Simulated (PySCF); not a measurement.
**A survey of 17O NMR shifts**

Computed data (PySCF 2.14.0 with density-fitted response routines): GFN2-xTB geometry, shielding tensors at PBE0/pcSseg-1 (GIAO). One conformer, relativity neglected, gas phase, rapidly exchanging positions averaged.

Shieldings were converted by a linear fit to measured shifts: 17O: δ = 266.70 − 0.911σ (rms 10.7 ppm, 155 shifts, 12.2 ppm with the 3 outliers that the fit left out vs liquid water, solution or neat liquid). Occasional misses reach two or three times the rms, and more in compound classes unlike the fitted ones.

**Question.** Give the 17O shifts of `O=C(O)[SiH]1C=C[SiH2]C=C1`, `C[SiH2]C[SiH2]S[SiH2]O`, `C[C@@H](O)c1ccccc1`, `C=C(C=O)[SiH2]C1CCCC1`.

**Answer.** 
```csv
compound,environment,δ (ppm)
[O:1]=[C:2]([OH:3])[SiH:4]1[CH:5]=[CH:6][SiH2:7][CH:8]=[CH:9]1,O1: carbonyl oxygen,430.0
[O:1]=[C:2]([OH:3])[SiH:4]1[CH:5]=[CH:6][SiH2:7][CH:8]=[CH:9]1,O3: acid hydroxyl oxygen,172.6
C[SiH2]C[SiH2]S[SiH2]O,"oxygen bonded to Si, H",-16.6
C[C@@H](O)c1ccccc1,alcohol oxygen,19.5
C=C(C=O)[SiH2]C1CCCC1,aldehyde oxygen,591.4
```

**Question.** Order these by 17O shift, lowest first.
A. C=C=C(C=O)[C@@H](C)C=C
B. COCc1ccccc1
C. C[C@@H]([SiH2]O[SiH3])S[SiH3]

**Answer.** C (-39.9 ppm, oxygen bonded to 2 Si), B (-9.3 ppm, ether oxygen), A (572.6 ppm, aldehyde oxygen).

In solution the two oxygens of a carboxylic acid give one averaged line by proton exchange, and hydrogen bonding shields acid and N–H amide carbonyl oxygens by tens of ppm; neither is in these numbers.

Cost: 7 timed runs behind this (PBE0/pcSseg-1 NMR shielding; inputs of 17 to 24 atoms) needed 30 to 98 s of wall time each (median 52 s), on one thread of various Arm Neoverse and Intel Xeon processors (where recorded). Some hosts were shared with other jobs.
